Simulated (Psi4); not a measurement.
**wB97M-V/def2-TZVPD (density fitting with cc-pvdz-jkfit, sweep point 2) run of BH3F− (SMILES [BH3-]F)**

Aim: the vertical ionisation energy of BH3F− at wB97M-V/def2-TZVPD (density fitting with cc-pvdz-jkfit, sweep point 2), from 2 runs. 

The calculation is run with Psi4 1.11.

2 further runs of the same task are left out: 2 set aside as unsound or not needed.

### 1 The molecule

The species is BH3F− (5 atoms), meant as a singlet with charge -1. SMILES: `[BH3-]F`. Geometry: relaxed at GFN2-xTB.

Bond lengths: B1–F2 1.447 Å, B1–H3 1.227 Å, B1–H4 1.228 Å, B1–H5 1.228 Å. Angles: F2–B1–H3 108.4°, F2–B1–H4 108.4°, F2–B1–H5 108.4°, H3–B1–H4 110.7°, H3–B1–H5 110.5°, H4–B1–H5 110.5°.

### 2 The energy at wB97M-V/def2-TZVPD (density fitting with cc-pvdz-jkfit, sweep point 2)

Contents of bfh3.in:

```
memory 1600 MB

molecule system {
  -1 1
  B     -0.035750     0.029280    -0.033890
  F      0.855550    -0.717910     0.826970
  H     -1.067340     0.264210     0.588100
  H     -0.274560    -0.651290    -1.027540
  H      0.522090     1.075700    -0.353640
  symmetry c1
}

set {
  puream true
  scf_type df
  dft_radial_points 99
  dft_spherical_points 590
  df_basis_scf cc-pvdz-jkfit
}

e = energy('wb97m-v/def2-TZVPD')
```

On the command line:

```
psi4 -n 1 bfh3.in bfh3.out
```

bfh3.out:

```text
[...]
  Running in c1 symmetry.
[...]
  Nuclear repulsion =   30.284623548232830
[...]
  Multiplicity = 1
[...]
  Nalpha       = 9
  Nbeta        = 9
[...]
    Number of basis functions: 104
[...]
   @DF-RKS iter   1:  -126.43451164157075   -6.79295e-01   4.75737e-03 DIIS/ADIIS
[...]
   @DF-RKS iter   7:  -126.56011195425350   -3.56210e-07   9.10423e-07 DIIS
[...]
    Orbital Energies [Eh]
    ---------------------
    Doubly Occupied:
       1A    -24.611461     2A     -6.641599     3A     -1.032208
       4A     -0.399854     5A     -0.286895     6A     -0.286822
       7A     -0.276195     8A     -0.144692     9A     -0.144406
[...]
  @DF-RKS Final Energy:  -126.56011195425350
   => Energetics <=
    Nuclear Repulsion Energy =             30.2846235482328296
    One-Electron Energy =                -239.0666034126746808
    Two-Electron Energy =                  93.3730308066704140
    DFT Exchange-Correlation Energy =     -11.2251667928772996
    Empirical Dispersion Energy =           0.0000000000000000
    VV10 Nonlocal Energy =                  0.0740038963952284
    Total Energy =                       -126.5601119542535002
[...]
 Multipole Moments:
 ------------------------------------------------------------------------------------
     Multipole            Electronic (a.u.)      Nuclear  (a.u.)        Total (a.u.)
 ------------------------------------------------------------------------------------
 L = 1.  Multiply by 2.5417464519 to convert [e a0] to [Debye]
 Dipole X            :          2.5640154           -1.9581879            0.6058275
 Dipole Y            :         -2.1543148            1.6446980           -0.5096168
 Dipole Z            :          2.4812603           -1.8942086            0.5870518
 Magnitude           :                                                    0.9855791
[...]
```

Run time: 71 s. Hardware: 1 thread of Intel Xeon Platinum 8259CL at 2.50GHz (Skylake/Cascade Lake), shared host; peak memory 1.3 GiB.

### 3 Doublet neutral BH3F at the same level

Contents of job.dat:

```
memory 1.6 GB

molecule molecule1 {
  0 2
  B     -0.035750     0.029280    -0.033890
  F      0.855550    -0.717910     0.826970
  H     -1.067340     0.264210     0.588100
  H     -0.274560    -0.651290    -1.027540
  H      0.522090     1.075700    -0.353640
  units angstrom
  symmetry c1
}

set basis def2-TZVPD
set reference uks
set puream true
set scf_type df
set dft_radial_points 99
set dft_spherical_points 590
set df_basis_scf cc-pvdz-jkfit
set maxiter 150

energy_value = energy("wb97m-v")
```

On the command line:

```
psi4 job.dat job.out -n 1
```

job.out:

```text
[...]
  Running in c1 symmetry.
[...]
  Nuclear repulsion =   30.284623548232830
[...]
  Multiplicity = 2
[...]
  Nalpha       = 9
  Nbeta        = 8
[...]
    Number of basis functions: 104
[...]
   @DF-UKS iter   1:  -126.36465444322126   -6.09438e-01   2.76656e-03 ADIIS/DIIS
[...]
   @DF-UKS iter  17:  -126.40284646356274   -3.64917e-08   2.14771e-07 DIIS
[...]
   @S^2 Observed:                7.547110771E-01
[...]
    Orbital Energies [Eh]
    ---------------------
    Alpha Occupied:
       1A    -24.925551     2A     -6.944902     3A     -1.332645
       4A     -0.703384     5A     -0.600357     6A     -0.575432
       7A     -0.574535     8A     -0.469777     9A     -0.430701
    Alpha Virtual:
      10A      0.026542    11A      0.068011    12A      0.097983
      13A      0.099898    14A      0.117708    15A      0.121885
      16A      0.123620    17A      0.146392    18A      0.149591
      19A      0.177809    20A      0.213232    21A      0.215723
      22A      0.217373    23A      0.259234    24A      0.266694
      25A      0.267312    26A      0.306067    27A      0.319062
[...]
  @DF-UKS Final Energy:  -126.40284646356274
   => Energetics <=
    Nuclear Repulsion Energy =             30.2846235482328296
    One-Electron Energy =                -234.0164208174405474
    Two-Electron Energy =                  88.3195733236404976
    DFT Exchange-Correlation Energy =     -11.0614987377200436
    Empirical Dispersion Energy =           0.0000000000000000
    VV10 Nonlocal Energy =                  0.0708762197245405
    Total Energy =                       -126.4028464635627387
[...]
 Multipole Moments:
 ------------------------------------------------------------------------------------
     Multipole            Electronic (a.u.)      Nuclear  (a.u.)        Total (a.u.)
 ------------------------------------------------------------------------------------
 L = 1.  Multiply by 2.5417464519 to convert [e a0] to [Debye]
 Dipole X            :          1.8600212           -1.9581879           -0.0981667
 Dipole Y            :         -1.1778676            1.6446980            0.4668304
 Dipole Z            :          1.5728510           -1.8942086           -0.3213576
 Magnitude           :                                                    0.5751852
[...]
```

Run time: 3 min. Hardware: 1 thread of Intel Xeon Platinum 8259CL at 2.50GHz (Skylake/Cascade Lake), shared host; peak memory 1.3 GiB.

### 4 Results

Level: wB97M-V/def2-TZVPD (density fitting with cc-pvdz-jkfit, sweep point 2).

| quantity | value |
| --- | --- |
| singlet BH3F−: total energy | -126.56011 Eh |
| singlet BH3F−: HOMO energy | -3.93 eV |
| singlet BH3F−: LUMO energy | 4.46 eV |
| singlet BH3F−: HOMO–LUMO gap (to an unbound level, set by the basis) | 8.39 eV |
| doublet neutral BH3F: total energy | -126.40285 Eh |
| doublet neutral BH3F: dipole moment | 1.46 D |
| doublet neutral BH3F: HOMO energy (highest over α and β) | -11.21 eV |
| doublet neutral BH3F: LUMO energy (lowest over α and β) | -4.68 eV |
| doublet neutral BH3F: ⟨S²⟩ | 0.755 |
| vertical detachment energy (to the doublet neutral) | 4.279 eV |

The vertical ionisation energy comes to 4.28 eV (99 kcal/mol). −ε(HOMO) before ionisation, 3.93 eV, is 0.35 eV below this ionisation energy.
